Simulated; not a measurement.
Input (CCSD(T)/aug-cc-pV(D+d)Z): A basis named .json is the Basis Set Exchange file of that set.

Input:
```yaml
crystal:
  periodic: [false, false, false]
  atoms:
    - {symbol: C, position_ang: [-0.01183665, 0.99144419, 0.16305088]}
    - {symbol: C, position_ang: [1.48020722, 0.71088388, 0.05518583]}
    - {symbol: Cl, position_ang: [-0.83320109, -0.80067899, -0.03691672]}
    - {symbol: H, position_ang: [-0.32290259, 1.38674071, -0.81937582]}
    - {symbol: H, position_ang: [1.98476567, 1.68889719, 0.00569105]}
    - {symbol: H, position_ang: [1.86225212, 0.20273138, 0.94920951]}
    - {symbol: H, position_ang: [1.83008002, 0.11920500, -0.81736090]}
basis:
  gaussian:
    orbitals: aug-cc-pV_D+d_Z.json
total_charge: -1
magnetization: {spin_polarized: false}
correlation: {method: ccsd_t, electrons: outside_noble_gas}
output: {forces: true}
```

Output:

```
WARN dft: RAYON_NUM_THREADS=4 ignored (pool sized by the plan → 4); use --threads N
Functional definition: HF
integrals: 0.19 GiB planned
1112 factors; integrals over basis functions are off by at most 8.3e-4 eV
mean field: 0.37 GiB planned
mean field evaluation 1: about -14625.1053 eV, gradient 1.9e1 eV
mean field evaluation 2: about -14625.1174 eV, gradient 1.9e1 eV
mean field evaluation 4: about -14626.4442 eV, gradient 2.5e0 eV
mean field evaluation 8: about -14626.4797 eV, gradient 3.1e-1 eV
mean field evaluation 16: about -14625.1047 eV, gradient 1.9e1 eV
mean field -14626.48086089 eV, -537.5132574530 hartree, gradient 5.4e-6 eV, S^2 0.000000; 0 other end points of the search recorded, 0 dependent functions left out
7 core orbitals not correlated
reference -14626.48086089 eV, -537.5132574530 hartree; 10, 10 occupied and 97, 97 virtual orbitals, 1112 factors
densities: 0.97 GiB planned
second order -12.61719059 eV of doubles, -0.00000000 eV of singles
coupled cluster: 0.56 GiB planned
cycle   1  -13.30621252 eV  change   -6.9e-1 eV  update   9.0e-2
cycle   2  -13.64635801 eV  change   -3.4e-1 eV  update   2.7e-2
cycle   3  -13.72999445 eV  change   -8.4e-2 eV  update   1.7e-2
cycle   4  -13.73074396 eV  change   -7.5e-4 eV  update   6.1e-3
cycle   5  -13.72709453 eV  change    3.6e-3 eV  update   4.3e-3
cycle   6  -13.72677007 eV  change    3.2e-4 eV  update   2.1e-3
cycle   7  -13.72709185 eV  change   -3.2e-4 eV  update   1.1e-3
cycle   8  -13.72719818 eV  change   -1.1e-4 eV  update   5.6e-4
cycle   9  -13.72724785 eV  change   -5.0e-5 eV  update   2.3e-4
cycle  10  -13.72721532 eV  change    3.3e-5 eV  update   9.3e-5
cycle  11  -13.72720128 eV  change    1.4e-5 eV  update   4.2e-5
cycle  12  -13.72721456 eV  change   -1.3e-5 eV  update   2.0e-5
cycle  13  -13.72722555 eV  change   -1.1e-5 eV  update   9.8e-6
cycle  14  -13.72723330 eV  change   -7.7e-6 eV  update   5.2e-6
cycle  15  -13.72723580 eV  change   -2.5e-6 eV  update   2.5e-6
perturbative correction -0.50695677 eV, -0.0186303176 hartree
the calculation of the forces begins
mean field evaluation 32: about -14626.4635 eV, gradient 3.2e-1 eV
Total energy: -14640.71505346 eV, -538.0363543816 hartree
Atom 0 at    -0.011837     0.991444     0.163051 Å, force    -0.420193    -0.103016     0.441965 eV/Å
Atom 1 at     1.480207     0.710884     0.055186 Å, force     0.163976    -0.107925    -0.039407 eV/Å
Atom 2 at    -0.833201    -0.800679    -0.036917 Å, force     0.028061     0.012156     0.006499 eV/Å
Atom 3 at    -0.322903     1.386741    -0.819376 Å, force    -0.150904     0.196557    -0.453648 eV/Å
Atom 4 at     1.984766     1.688897     0.005691 Å, force     0.191820     0.393709    -0.005073 eV/Å
Atom 5 at     1.862252     0.202731     0.949210 Å, force     0.146637    -0.188961     0.370269 eV/Å
Atom 6 at     1.830080     0.119205    -0.817361 Å, force     0.040603    -0.202521    -0.320606 eV/Å
Dipole moment:     0.359005    -0.231386    -0.305957 e Å
```
